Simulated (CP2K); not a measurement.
**C4H5F (SMILES C=C/C=C/F): GFN1-xTB**

Aim: the energy difference between two shapes of C4H5F at GFN1-xTB, from 2 runs. 

The results are computed with CP2K 2026.2.

2 further runs of the same task are left out: 1 that didn't finish, 1 set aside as unsound or not needed.

## (1) The molecule

C4H5F: 10 atoms, total charge 0, spin state singlet. SMILES: `C=C/C=C/F`. Geometry: relaxed at PBE0-D4/def2-TZVP. This is one conformer, not always the lowest.

Bond lengths: C1–C2 1.332 Å, C2–C3 1.445 Å, C3–C4 1.327 Å, C4–F5 1.334 Å, C1–H6 1.085 Å, C1–H7 1.083 Å, C2–H8 1.088 Å, C3–H9 1.086 Å, C4–H10 1.085 Å. Some angles: C1–C2–C3 124.3°, C2–C3–C4 122.3°, C3–C4–F5 122.0°, C1–C2–H8 119.2°, C3–C2–H8 116.5°, C2–C1–H6 121.4°, C2–C1–H7 121.4°, C2–C3–H9 118.9°, C4–C3–H9 118.8°, C3–C4–H10 125.4°.

## (2) The energy at GFN1-xTB

Contents of calc.inp:

```
&FORCE_EVAL
    METHOD Quickstep
    &DFT
        CHARGE 0
        MULTIPLICITY 1
        &QS
            METHOD XTB
            EPS_DEFAULT 1.0E-10
            &XTB
                GFN_TYPE 1
                CHECK_ATOMIC_CHARGES F
            &END XTB
        &END QS
        &POISSON
            PERIODIC NONE
            POISSON_SOLVER ANALYTIC
        &END POISSON
        &SCF
            SCF_GUESS ATOMIC
            EPS_SCF 1.0E-06
            MAX_SCF 150
            ADDED_MOS 8
            &DIAGONALIZATION
                ALGORITHM STANDARD
            &END DIAGONALIZATION
            &MIXING
                METHOD BROYDEN_MIXING
                ALPHA 0.4
                NBUFFER 8
            &END MIXING
            &SMEAR ON
                METHOD FERMI_DIRAC
                ELECTRONIC_TEMPERATURE [K] 300
            &END SMEAR
        &END SCF
        &PRINT
            &MOMENTS
                PERIODIC F
                REFERENCE COM
                MAX_MOMENT 1
            &END MOMENTS
            &MO ON
                ENERGIES T
                OCCUPATION_NUMBERS T
                NDIGITS 6
                &EACH
                    QS_SCF 0
                &END EACH
                ADD_LAST NUMERIC
            &END MO
            &HIRSHFELD OFF
            &END HIRSHFELD
        &END PRINT
    &END DFT
    &SUBSYS
        &CELL
            ABC [angstrom] 16.5 16.8 12.4
            PERIODIC NONE
        &END CELL
        &COORD
            C     -1.374500     1.241700    -0.081600
            C     -0.153300     0.719800     0.022000
            C      0.132900    -0.696200    -0.023700
            C      1.366300    -1.173100     0.083700
            F      1.624900    -2.481000     0.041400
            H     -2.249200     0.612700    -0.210000
            H     -1.536400     2.311400    -0.041100
            H      0.698600     1.384100     0.150100
            H     -0.689000    -1.394500    -0.150200
            H      2.262700    -0.576000     0.212500
        &END COORD
        &TOPOLOGY
            &CENTER_COORDINATES
            &END CENTER_COORDINATES
        &END TOPOLOGY
    &END SUBSYS
&END FORCE_EVAL

&GLOBAL
    PROJECT_NAME calc
    RUN_TYPE ENERGY
    PRINT_LEVEL MEDIUM
&END GLOBAL
```

Run with:

```console
$ OMP_NUM_THREADS=1 cp2k.psmp calc.inp > calc.out
```

Output, shortened:

```text
CP2K| version string:                                       CP2K version 2026.2
[...]
 GLOBAL| Method name                                                        CP2K
[...]
 GLOBAL| Run type                                                         ENERGY
[...]
                             - Atoms:                                         10
[...]
                             - Spherical basis functions:                     30
[...]
 Number of electrons:                                                         28
[...]
     1 NoMix/Diag. 0.40E+00    0.0     0.55151925       -16.1918481181 -1.62E+01
[...]
    60 Broy./Diag. 0.40E+00    0.0     0.00000067       -16.2334682527  3.98E-07
  *** SCF run converged in    60 steps ***
[...]
  Fermi energy:                                                -0.32297998441934
[...]
 TB_DIPOLE| Moment [Debye]         -0.35728080       1.63452307       0.04924381
 TB_DIPOLE| Derivative [a.u.]       0.00000000       0.00000000       0.00000000
[...]
 ENERGY| Total FORCE_EVAL ( QS ) energy [hartree]            -16.233468252702384
[...]
```

Run time: 1.1 s. Hardware: 1 thread of Intel Xeon Platinum 8488C (Sapphire Rapids), shared host; peak memory 0.19 GiB.

## (3) The distorted shape, same level

Contents of job.inp:

```
&FORCE_EVAL
  METHOD Quickstep
  &DFT
    &QS
      METHOD XTB
      EPS_DEFAULT 1.0E-10
      &XTB
        GFN_TYPE 1
        CHECK_ATOMIC_CHARGES F
      &END XTB
    &END QS
    &POISSON
      PERIODIC NONE
      POISSON_SOLVER ANALYTIC
    &END POISSON
    &SCF
      SCF_GUESS ATOMIC
      EPS_SCF 1.0E-06
      MAX_SCF 150
      ADDED_MOS 8
      &DIAGONALIZATION
        ALGORITHM STANDARD
      &END DIAGONALIZATION
      &MIXING
        METHOD BROYDEN_MIXING
        ALPHA 0.4
        NBUFFER 8
      &END MIXING
      &SMEAR ON
        METHOD FERMI_DIRAC
        ELECTRONIC_TEMPERATURE [K] 300
      &END SMEAR
    &END SCF
    &PRINT
      &MOMENTS
        PERIODIC F
        REFERENCE COM
        MAX_MOMENT 1
      &END MOMENTS
      &MO ON
        ENERGIES T
        OCCUPATION_NUMBERS T
        NDIGITS 6
        &EACH
          QS_SCF 0
        &END EACH
        ADD_LAST NUMERIC
      &END MO
      &HIRSHFELD OFF
      &END HIRSHFELD
    &END PRINT
  &END DFT
  &SUBSYS
    &CELL
      ABC 16.4 16.8 12.5
      PERIODIC NONE
    &END CELL
    &COORD
      C     -1.439257     1.223798    -0.109745
      C     -0.228840     0.856052     0.121635
      C      0.119972    -0.777453    -0.153050
      C      1.302453    -1.175791     0.125032
      F      1.625122    -2.416729     0.209397
      H     -2.144576     0.639468    -0.161174
      H     -1.538084     2.403768    -0.023355
      H      0.656637     1.365791    -0.029998
      H     -0.680100    -1.476654    -0.117013
      H      2.303982    -0.678205     0.321319
    &END COORD
    &TOPOLOGY
      &CENTER_COORDINATES
      &END CENTER_COORDINATES
    &END TOPOLOGY
  &END SUBSYS
&END FORCE_EVAL

&GLOBAL
  PROJECT_NAME job
  RUN_TYPE ENERGY
  PRINT_LEVEL MEDIUM
&END GLOBAL
```

Run with:

```console
$ OMP_NUM_THREADS=1 cp2k.psmp job.inp > job.out
```

Output, shortened:

```text
CP2K| version string:                                       CP2K version 2026.2
[...]
 GLOBAL| Method name                                                        CP2K
[...]
 GLOBAL| Run type                                                         ENERGY
[...]
                             - Atoms:                                         10
[...]
                             - Spherical basis functions:                     30
[...]
 Number of electrons:                                                         28
[...]
     1 NoMix/Diag. 0.40E+00    0.0     0.45906381       -16.1166491741 -1.61E+01
[...]
    37 Broy./Diag. 0.40E+00    0.0     0.00000081       -16.1529871415  2.91E-08
  *** SCF run converged in    37 steps ***
[...]
  Fermi energy:                                                -0.30219979690018
[...]
 TB_DIPOLE| Moment [Debye]         -0.57507284       1.69528454      -0.02850494
 TB_DIPOLE| Derivative [a.u.]       0.00000000       0.00000000       0.00000000
[...]
 ENERGY| Total FORCE_EVAL ( QS ) energy [hartree]            -16.152987141468532
[...]
```

Run time: 1 s. Hardware: 1 thread of Intel Xeon Platinum 8488C (Sapphire Rapids), shared host; peak memory 0.19 GiB.

## (4) Outcome

At GFN1-xTB:

```
                                                  quantity         value
                                 first shape: total energy  -16.23347 Eh
    first shape: dipole moment (from atomic charges alone)        1.67 D
                                  first shape: HOMO energy     -11.59 eV
                                  first shape: LUMO energy      -7.89 eV
                                first shape: HOMO–LUMO gap       3.69 eV
                            first shape: dispersion energy  -7.28 kJ/mol
                             distorted shape: total energy  -16.15299 Eh
distorted shape: dipole moment (from atomic charges alone)        1.79 D
                              distorted shape: HOMO energy     -11.86 eV
                              distorted shape: LUMO energy      -7.33 eV
                            distorted shape: HOMO–LUMO gap       4.53 eV
                        distorted shape: dispersion energy  -7.26 kJ/mol
                    energy change with the atoms displaced      2.190 eV
```

What this shows: With the atoms displaced the energy rises by 2.19 eV (51 kcal/mol). The first shape isn't relaxed at this level, so the change isn't measured from a minimum. The dipole (first shape) comes from point charges on the atoms alone, without atomic dipoles, so it is partial. The dipole (distorted shape) comes from point charges on the atoms alone, without atomic dipoles, so it is partial.
